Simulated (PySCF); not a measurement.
# N2H4 (hydrazine) at 6 levels

We compute a comparison of 6 runs (B2PLYP/STO-3G, M06-2X/STO-3G, wB97X-V/STO-3G, CCSDT(Q)/STO-3G, NEVPT2(2,2)/STO-3G, QCISD(T)/STO-3G) of N2H4 (hydrazine). The job is set up through a Python script.

The results are computed with PySCF 2.14.0.

5 further runs of the same task are left out: 5 set aside as unsound or not needed.

**1. Starting point**

The species is N2H4 (6 atoms), meant as a singlet with charge 0. As SMILES, `NN`. Geometry: relaxed at PBE0-D4/def2-TZVP. This is one conformer, not always the lowest.

Bond lengths: N1–N2 1.415 Å, N1–H3 1.014 Å, N1–H4 1.011 Å, N2–H5 1.014 Å, N2–H6 1.011 Å. Angles: N1–N2–H5 112.7°, N1–N2–H6 108.2°, N2–N1–H3 112.7°, N2–N1–H4 108.2°, H5–N2–H6 108.3°, H3–N1–H4 108.3°.

**2. The energy at B2PLYP/STO-3G (run 1)**

job.py reads:

```python
# NN
from pyscf import gto, dft, mp

mol = gto.M(
    atom='''
N       -0.135100      -0.701700       0.195900
N        0.447300       0.583800       0.089900
H       -1.076200      -0.737600      -0.180500
H        0.438700      -1.352200      -0.322700
H        0.103900       1.104700      -0.709700
H        0.221500       1.102900       0.927100
''',
    charge=0,
    basis='sto-3g',
    max_memory=1860,
    verbose=3,
)

mf = dft.RKS(mol, xc='0.53*HF + 0.47*B88, 0.73*LYP')
mf.grids.level = 5
mf.conv_tol = 1e-10
mf.kernel()
if not mf.converged:
    mf = mf.newton().run(mf.mo_coeff, mf.mo_occ)

pt = mp.MP2(mf, frozen=2).run()
etot = mf.e_tot + 0.27 * pt.e_corr
print('PT2 part  %.8f' % (0.27 * pt.e_corr))
print('E = %.10f Eh' % etot)
```

Launch:

```bash
$ OMP_NUM_THREADS=1 python job.py
```

Standard output:

```text
converged SCF energy = -110.158663523773
E(RMP2) = -110.268246811686  E_corr = -0.109583287913228
E(SCS-RMP2) = -110.28136997581  E_corr = -0.122706452037041
PT2 part  -0.02958749
E = -110.1882510115 Eh
```

Run time: 2.1 s. Hardware: 1 thread of Arm Neoverse V1, shared host; peak memory 0.18 GiB.

**3. The energy at M06-2X/STO-3G (run 2)**

input.py reads:

```python
# NN
from pyscf import gto, dft

mol = gto.M(
    atom=[
    ('N', (-0.135100, -0.701700, 0.195900)),
    ('N', (0.447300, 0.583800, 0.089900)),
    ('H', (-1.076200, -0.737600, -0.180500)),
    ('H', (0.438700, -1.352200, -0.322700)),
    ('H', (0.103900, 1.104700, -0.709700)),
    ('H', (0.221500, 1.102900, 0.927100)),
],
    charge=0,
    basis='sto-3g',
    max_memory=1860,
    verbose=3,
)

calc0 = dft.RKS(mol)
calc0.xc = 'm06-2x'
calc0.grids.level = 5
calc0.conv_tol = 1e-10
calc0.kernel()
if not calc0.converged:
    calc0 = calc0.newton().run(calc0.mo_coeff, calc0.mo_occ)

etot = calc0.e_tot
print('E = %.10f Eh' % etot)
```

Launch:

```bash
$ OMP_NUM_THREADS=1 python input.py
```

Standard output:

```text
converged SCF energy = -110.361505329327
E = -110.3615053293 Eh
```

Wall time 2.8 s (1 thread of Arm Neoverse V1, shared host); peak memory 0.18 GiB.

Runs 3 to 4 aren't shown in full; the table further down has their settings and results.

**4. A single-point energy at NEVPT2(2,2)/STO-3G (run 5)**

input.py reads:

```python
import numpy
from pyscf import gto, scf, mp, mcscf, mrpt

mol = gto.M(
    atom=[
    ('N', (-0.135100, -0.701700, 0.195900)),
    ('N', (0.447300, 0.583800, 0.089900)),
    ('H', (-1.076200, -0.737600, -0.180500)),
    ('H', (0.438700, -1.352200, -0.322700)),
    ('H', (0.103900, 1.104700, -0.709700)),
    ('H', (0.221500, 1.102900, 0.927100)),
],
    spin=0,
    verbose=3,
    max_memory=1860,
    basis='sto-3g',
)

mf = scf.RHF(mol)
mf.conv_tol = 1e-10
mf.kernel()
if not mf.converged:
    mf = mf.newton().run(mf.mo_coeff, mf.mo_occ)

pt = mp.MP2(scf.addons.convert_to_uhf(mf)).run()
noons, natorbs = mcscf.addons.make_natural_orbitals(pt)
print('natural occupations', numpy.round(noons[:40], 4))
cas = mcscf.CASSCF(mf, 2, 2)
cas.fix_spin_(ss=0.0)
cas.natorb = True
cas.kernel(natorbs)
e_pt2 = mrpt.NEVPT(cas).kernel()
energy = cas.e_tot + e_pt2
print('Final energy', energy)
```

Launch:

```bash
$ OMP_NUM_THREADS=1 python input.py
```

Standard output:

```text
converged SCF energy = -109.743509956463
E(UMP2) = -109.831446336541  E_corr = -0.0879363800783478
E(SCS-UMP2) = -109.842118614533  E_corr = -0.0986086580705918
natural occupations [2.     2.     1.9975 1.9968 1.9917 1.9901 1.9876 1.9876 1.9833 0.0176
 0.0125 0.0124 0.0117 0.0112]
CASSCF energy = -109.762323836667
CASCI E = -109.762323836667  E(CI) = -1.97098731198636  S^2 = 0.0000000
Sr    (-1)',   E = -0.00000000010996
Si    (+1)',   E = -0.00000000031585
Sijrs (0)  ,   E = -0.05240635702358
Sijr  (+1) ,   E = -0.00382442165729
Srsi  (-1) ,   E = -0.00219277930631
Srs   (-2) ,   E = -0.00036246010777
Sij   (+2) ,   E = -0.00155288971744
Sir   (0)' ,   E = -0.01307633191973
Nevpt2 Energy = -0.073415240157939
Final energy -109.83573907682543
```

It took 0.85 s on 1 thread of Arm Neoverse V1, shared host; peak memory 0.11 GiB.

**5. A single-point energy at QCISD(T)/STO-3G (run 6)**

job.py reads:

```python
from pyscf import gto, cc

molecule = gto.M(
    atom='''
N     -0.255302    -1.326021     0.370197
N      0.845274     1.103222     0.169886
H     -2.033723    -1.393862    -0.341096
H      0.829023    -2.555288    -0.609815
H      0.196343     2.087580    -1.341139
H      0.418574     2.084179     1.751965
''',
    unit='bohr',
    max_memory=1860,
    spin=0,
    verbose=4,
    basis='sto-3g',
)

myscf = molecule.RHF()
myscf.conv_tol = 1e-10
myscf.kernel()
if not myscf.converged:
    myscf = myscf.newton().run(myscf.mo_coeff, myscf.mo_occ)

mycc = cc.QCISD(myscf, frozen=2)
mycc.kernel()
e_t = mycc.qcisd_t()
etot = mycc.e_tot + e_t
print('Final energy', etot)
```

Launch:

```bash
$ OMP_NUM_THREADS=1 python job.py
```

Standard output:

```text
PySCF version 2.14.0

[... 56 lines left out ...]
converged SCF energy = -109.743509943804
[... 11 lines left out ...]
Init t2, MP2 energy = -109.831003245412  E_corr(MP2) -0.0874933016080728
[... 9 lines left out ...]
QCISD converged
[... 2 lines left out ...]
Final energy -109.8618543668753
```

Run time: 0.83 s. Hardware: 1 thread of Arm Neoverse V1, shared host; peak memory 0.11 GiB.

**6. All runs side by side**

| run | level | frozen core orbitals | nlc grid | energy (Eh) | dipole moment (D) of the reference | HOMO energy (eV) | LUMO energy (eV) | wall time |
| --- | --- | --- | --- | --- | --- | --- | --- | --- |
| 1 | B2PLYP/STO-3G | 2 | – | -110.188251 | 2.09 | -6.08 | 12.38 | 2.1 s |
| 2 | M06-2X/STO-3G | – | – | -110.361505 | 2.11 | -5.90 | 11.47 | 2.8 s |
| 3 | wB97X-V/STO-3G | – | 1 | -110.351595 | 2.09 | -6.77 | 12.72 | 16 s |
| 4 | CCSDT(Q)/STO-3G | 2 | – | -109.862123 | 2.08 | -9.14 | 16.54 | 1.6 s |
| 5 | NEVPT2(2,2)/STO-3G | – | – | -109.835739 | 2.08 | -9.14 | 16.54 | 0.85 s |
| 6 | QCISD(T)/STO-3G | 2 | – | -109.861854 | 2.08 | -9.14 | 16.54 | 0.83 s |

**7. Summary of results**

| quantity | value |
| --- | --- |
| run 6: total energy | -109.86185 Eh |
| run 6: dipole moment (Hartree–Fock density) | 2.08 D |
| run 6: HOMO energy (Hartree–Fock orbitals) | -9.14 eV |
| run 6: LUMO energy (Hartree–Fock orbitals) | 16.54 eV |
| run 6: HOMO–LUMO gap (Hartree–Fock orbitals) | 25.68 eV |
| run 6: correlation energy (2 core orbitals frozen) | -118.3 mEh |
| run 6: (T) correction | -0.61 mEh |
| run 6: T1 diagnostic | 0.005 |

**Reading.** Over runs 1, 2, 3 the dipole moment (its size) runs from 2.09 D (wB97X-V/STO-3G) to 2.11 D (M06-2X/STO-3G). Over runs 1, 2, 3 the HOMO–LUMO gap runs from 17.36 eV (M06-2X/STO-3G) to 19.49 eV (wB97X-V/STO-3G). Totals of different functionals can't be ranked against each other. In runs 1, 2, 3, 4, 5, 6 the basis is minimal, so the values are rough. All runs together took 24 s, the longest 16 s.
